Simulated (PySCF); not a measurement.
Isomers of C3H6Cl2 and their computed core-level spectra.

Computed with PySCF 2.14.0, delta-SCF UKS SCAN, pcX-2 on the ionised atom, pcseg-1 elsewhere, spin-free X2C. Geometries: PBE0-D3(BJ)/def2-SVP; isolated species, one conformer each.

Line lists (1s up to Mg, 2p3/2 beyond; areas count atoms within a level, one atom standing for each set equivalent by bonding):
1. C 1s: 291.25 (area 1), 292.68 (area 1), 292.76 (area 1) eV; Cl 2p3/2: 206.01 (area 1), 206.22 (area 1) eV
2. C 1s: 291.41 (area 2), 293.90 (area 1) eV; Cl 2p3/2: 205.98 eV
3. C 1s: 291.59 (area 1), 292.50 (area 2) eV; Cl 2p3/2: 206.05 eV
4. C 1s: 290.95 (area 1), 291.47 (area 1), 293.82 (area 1) eV; Cl 2p3/2: 206.21 eV

Structures:
A. `CC(C)(Cl)Cl`
B. `ClCCCCl`
C. `C[C@H](CCl)Cl`
D. `CCC(Cl)Cl`

Q: Which list belongs to which compound?

A: 
- 1 = C: no other candidate has these counts of sites. C 1s: 291.25 methyl carbon, 292.68 sp3 C–Cl carbon, 292.76 sp3 C–Cl carbon; Cl 2p3/2: 206.01 alkyl chlorine, 206.22 alkyl chlorine.
- 2 = A: another candidate has the same counts of sites, so positions decide. C 1s: 291.41 methyl carbon (×2), 293.90 CCl2 carbon; Cl 2p3/2: 205.98 alkyl chlorine (×2).
- 3 = B: another candidate has the same counts of sites, so positions decide. C 1s: 291.59 chain CH2 carbon, 292.50 sp3 C–Cl carbon (×2); Cl 2p3/2: 206.05 alkyl chlorine (×2).
- 4 = D: no other candidate has these counts of sites. C 1s: 290.95 methyl carbon, 291.47 chain CH2 carbon, 293.82 CHCl2 carbon; Cl 2p3/2: 206.21 alkyl chlorine (×2).

Spin–orbit and ligand-field terms were added within each 2p shell after the spin-free SCF.

Cost: 4 timed runs behind this (inputs of 11 atoms) took 23 to 37 s of wall time each, on one thread of various AMD EPYC, Arm Neoverse and Intel Xeon processors. The hosts were shared, so the times are rough.
